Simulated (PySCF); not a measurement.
The aim was a calculation of CHO, charge -1, singlet, at the geometry of the source list (in this run its highest filled SCF level lies above zero, so its values depend strongly on the basis, on diffuse functions most of all) with CASSCF(2,3)/STO-3G run with PySCF.

Input for PySCF:
```python
from pyscf import gto, scf, mcscf
import numpy

mol = gto.M(
    atom='''
O     0.00000000    0.31146300    1.00926000
C     0.00000000    0.31146300   -0.21085500
H     0.00000000   -0.62292700   -0.79840500
''',
    basis='sto-3g',
    charge=-1,
    verbose=3,
)

mf = scf.RHF(mol)
mf.kernel()
mc = mcscf.CASSCF(mf, 2, 3)
mc.fix_spin_(ss=0.0)
mc.kernel()
occ = numpy.linalg.eigvalsh(mc.fcisolver.make_rdm1(mc.ci, mc.ncas, mc.nelecas))[::-1]
ss = mc.fcisolver.spin_square(mc.ci, mc.ncas, mc.nelecas)[0]
print('natural occupations', occ.round(4), ' <S^2>', round(ss, 4))
```

It wrote (shortened):

```
converged SCF energy = -111.498352941111
Traceback (most recent call last):
  File "input.py", line 19, in <module>
  File "site-packages/pyscf/mcscf/mc1step.py", line 870, in kernel
  File "site-packages/pyscf/mcscf/casci.py", line 875, in check_sanity
  File "site-packages/pyscf/mcscf/casci.py", line 825, in ncore
AssertionError
```

Diagnose this run.

The numbers of orbitals and electrons are swapped; PySCF takes orbitals first. The run stops with an error: `AssertionError`. Mend: CASSCF(mf, 3, 2).
```diff
 mf.kernel()
-mc = mcscf.CASSCF(mf, 2, 3)
+mc = mcscf.CASSCF(mf, 3, 2)
 mc.fix_spin_(ss=0.0)
```
The mended run converges to -111.50912 Eh.
